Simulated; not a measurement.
in.yaml

```yaml
crystal:
  periodic: [false, false, false]
  atoms:
    - {symbol: Si, position_ang: [-0.059994, -0.083342, 1.179230]}
    - {symbol: P, position_ang: [0.000332, 0.090462, -1.088224]}
    - {symbol: H, position_ang: [0.995175, 0.691262, 1.910267]}
    - {symbol: H, position_ang: [0.666308, -1.148881, -1.327757]}
basis:
  gaussian: {orbitals: cc-pVDZ}
magnetization: {spin_polarized: false, initial_magnetization: 1}
correlation: {method: sc_nevpt2, electrons: valence, active_space: {window: {electrons: 3, orbitals: 5}}}
```

```sh
$ dft run in.yaml --threads 1 --pin off --events-out ev --progress --plain --max-ram 2393MiB
```

The program prints:

```
466 factors; integrals over basis functions are off by at most 1.0e-3 eV
mean field evaluation 1: about -17161.8129 eV, gradient 1.3e1 eV
mean field evaluation 2: about -17161.8165 eV, gradient 1.3e1 eV
mean field evaluation 4: about -17163.1763 eV, gradient 2.2e0 eV
mean field evaluation 8: about -17163.4520 eV, gradient 2.7e-1 eV
mean field evaluation 16: about -17161.3297 eV, gradient 1.1e1 eV
mean field evaluation 32: about -17161.4424 eV, gradient 1.2e1 eV
mean field -17163.45515772 eV, -630.7453432385 hartree, gradient 1.2e-6 eV, S^2 0.750000; 6 other end points of the search recorded, 0 dependent functions left out
reference -17163.45515772 eV, -630.7453432385 hartree; 16, 15 occupied and 30, 31 virtual orbitals, 466 factors
state -17164.32726599 eV, -630.7773926264 hartree
state -17164.32726599 eV, -630.7773926264 hartree; corrected -17168.69340840 eV, -630.9378454003 hartree
Total energy: -17168.69340840 eV, -630.9378454003 hartree
```

Ran on 1 thread of Arm Neoverse V1, shared host: 1.8 s wall, 0.18 GiB peak host memory.
